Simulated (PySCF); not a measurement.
The vertical singlet excitations below were computed for one of the candidates. Theory: PySCF 2.14.0, density-fitted response routines, TDDFT B3LYP/def2-SVPD, vertical, gas phase, core orbitals frozen in the response. Geometries: PBE0-D3(BJ)/def2-SVP, one conformer each.

| state | E (eV) | λ (nm) | f |
| --- | --- | --- | --- |
| S1 | 5.82 | 213.0 | 0.0000 |
| S2 | 6.49 | 191.1 | 0.0014 |
| S3 | 6.54 | 189.7 | 0.102 |
| S4 | 7.27 | 170.6 | 0.0012 |
| S5 | 7.31 | 169.7 | 0.029 |
| S6 | 7.51 | 165.0 | 0.057 |
| S7 | 7.60 | 163.1 | 0.0068 |
| S8 | 7.91 | 156.7 | 0.0009 |
| S9 | 7.96 | 155.8 | 0.015 |
| S10 | 8.18 | 151.5 | 0.0071 |

Task: Which structure fits? All have the formula C3H2ClF.
A. `FC1=C(Cl)C1`
B. `FC1=C[C@H]1Cl`
C. `C#C[C@H](F)Cl`
D. `C=C=C(F)Cl`

Result: A. Its S1 lies at 5.82 eV; the nearest of the others has S1 at 6.08 eV. S1 is HOMO→LUMO (98%). Löwdin shares by element: HOMO carbon 61%, chlorine 19% (atoms not listed hold the other 20%); LUMO carbon 51%, chlorine 36%. At the same level the other candidates give, for their lowest levels:
- `FC1=C[C@H]1Cl`: 6.30 eV (f 0.003); 6.67 eV (f 0.000); 6.93 eV (f 0.076); 7.14 eV (f 0.006); 7.22 eV (f 0.013); T1 4.77 eV; HOMO -8.03, LUMO -0.63 eV
- `C#C[C@H](F)Cl`: 6.08 eV (f 0.004); 6.24 eV (f 0.014); 6.34 eV (f 0.006); 6.74 eV (f 0.001); 7.10 eV (f 0.019); T1 5.02 eV; HOMO -8.42, LUMO -1.00 eV
- `C=C=C(F)Cl`: 4.34 eV (f 0.000); 6.50 eV (f 0.000); 6.59 eV (f 0.000); 6.67 eV (f 0.000); 6.74 eV (f 0.001); T1 3.96 eV; HOMO -7.25, LUMO -1.48 eV
Triplets come from the Tamm–Dancoff approximation.

Timing: 4 timed runs behind this (TDDFT B3LYP/def2-SVPD; inputs of 7 atoms) needed 9.8 to 56 s of wall time each, on one thread (processor not recorded).
